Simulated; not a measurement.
How the elastic constant C13 of 2H-SiC moves with the method

No measured value is used here.

| level (code) | value (GPa) | cell (Å³/atom) |
|---|---|---|
| LDA | 59.6 | 10.14 |
| PBE | 50.5 | 10.50 |
| PBEsol | 57.6 | 10.34 |
| r²SCAN | (withheld) | 10.34 |

**Question.** Complete the blanks.

**Answer.** 
- r²SCAN, value (GPa): 49.1

Each level is taken at its own relaxed cell. Cutoffs differ between the levels. The program's density-functional and Hartree–Fock values are scalar-relativistic unless marked +SOC, with PAW data made under PBE.
